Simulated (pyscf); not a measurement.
Optimised with ωB97X-D3(BJ)/def2-SVP in PySCF.

SMILES: CC(C)C
```xyz
14

C     -0.0333     1.2932    -0.4050
C     -0.2733    -0.1829    -0.7336
C     -0.4843    -0.3845    -2.2366
C     -1.4536    -0.7396     0.0673
H     -0.9129     1.9011    -0.6792
H      0.8338     1.6921    -0.9562
H      0.1528     1.4406     0.6713
H      0.6315    -0.7467    -0.4399
H     -0.6330    -1.4484    -2.4828
H      0.3794    -0.0203    -2.8164
H     -1.3761     0.1669    -2.5820
H     -1.2923    -0.6276     1.1518
H     -2.3849    -0.2058    -0.1897
H     -1.6129    -1.8099    -0.1424
```
Charge 0, spin multiplicity 1.

Problem. What are the homolytic bond dissociation enthalpies (298 K) of H₃C–CH(CH₃)–CH₃ (SMILES CC(C)C) at ωB97M-D3(BJ)/def2-TZVP, weakest first?

Solution. C–C to CH₃• + H₃C–CH•–CH₃: 87.5 kcal/mol; C–H to H₃C–C•(CH₃)–CH₃ + H•: 95.5 kcal/mol; C–H to •H₂C–CH(CH₃)–CH₃ + H•: 101.3 kcal/mol. Ring and multiple bonds, and those that leave no two simple radicals, are not listed. •H₂C–CH(CH₃)–CH₃ lies 6.0 kcal/mol over its isomer H₃C–C•(CH₃)–CH₃, and others may lie lower still (electronic energy, ωB97M-D3(BJ)). Other isomers of H₃C–CH•–CH₃, H₃C–C•(CH₃)–CH₃ were not searched in full and may lie lower.
